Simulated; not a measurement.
Four-centre ligand exchange

Start structure (CH8AlN, closed shell), relaxed at PBE0-D4/def2-TZVP:

```json
{"atom": "Al1", "x (Å)": "-1.2382", "y (Å)": "0.6212", "z (Å)": "-0.0688"}
{"atom": "N2", "x (Å)": "-0.1940", "y (Å)": "-0.7321", "z (Å)": "0.3905"}
{"atom": "C3", "x (Å)": "0.8037", "y (Å)": "-1.4082", "z (Å)": "-0.4098"}
{"atom": "H4", "x (Å)": "-2.2558", "y (Å)": "1.1627", "z (Å)": "1.0176"}
{"atom": "H5", "x (Å)": "-1.1396", "y (Å)": "1.1540", "z (Å)": "-1.5577"}
{"atom": "H6", "x (Å)": "0.7032", "y (Å)": "2.2511", "z (Å)": "0.7687"}
{"atom": "H7", "x (Å)": "0.3403", "y (Å)": "2.8326", "z (Å)": "0.4657"}
{"atom": "H8", "x (Å)": "-0.2539", "y (Å)": "-1.1145", "z (Å)": "1.3225"}
{"atom": "H9", "x (Å)": "0.8286", "y (Å)": "-0.9756", "z (Å)": "-1.4131"}
{"atom": "H10", "x (Å)": "0.5925", "y (Å)": "-2.4782", "z (Å)": "-0.5243"}
{"atom": "H11", "x (Å)": "1.8132", "y (Å)": "-1.3127", "z (Å)": "0.0089"}
```

The step: CH₆AlN ([CH3][NH][AlH2]) + H₂ → CH₅N ([CH3][NH2]) + AlH₃ (still joined by a long Al–N bond); bonds formed: Al1–H7, N2–H6; bonds broken: H6–H7; bonds weakened to dative contacts: Al1–N2. Basis: def2-TZVPP and def2-QZVPP; cores frozen in the correlated methods. Extrapolation: Hartree–Fock as exp(−7.88 √X), correlation as X^−2.97. Energies below are by CCSD(T) at an estimated basis limit (MP2 extrapolated from triple and quadruple zeta, plus CCSD(T) − MP2 in triple zeta).

**Question.** What are the electronic barrier and the energy of the step, from the start structure to the end structure? (To be estimated.)

**Answer.** The calculation gives: Barrier 21.50 kcal/mol; step energy -12.66 kcal/mol (downhill); reverse barrier, their difference, 34.16 kcal/mol. Barrier and step energy count from the start structure, the reverse barrier from the end structure.

The saddle point: One imaginary mode of 1198i cm⁻¹.
```tsv
pair	start (Å)	saddle (Å)	end (Å)
Al1–H7	2.77	1.83	1.61
N2–H6	3.14	1.44	1.02
Al1–N2	1.77	1.89	2.05
H6–H7	0.75	0.99	2.99
```

Zero-point energy (harmonic, PBE0-D4): ZPE is 50.00 kcal/mol at the start and 51.47 kcal/mol at the saddle, so the barrier goes from 21.50 to 22.97 kcal/mol.

The T1 diagnostic stays at or below 0.013.

Labels in which every atom is bracketed show which atoms are joined, not bond orders.

For scale, one of the runs: CCSD(T)/def2-TZVPP, 216 basis functions, launched by `dft run in.yaml --threads 2 --pin off --events-out ev --progress --plain --max-ram 4352MiB`. Time: 58 s of wall clock on 2 CPU threads of an Intel Xeon Platinum 8375C; the host was shared. Peak host memory: 3.1 GiB.
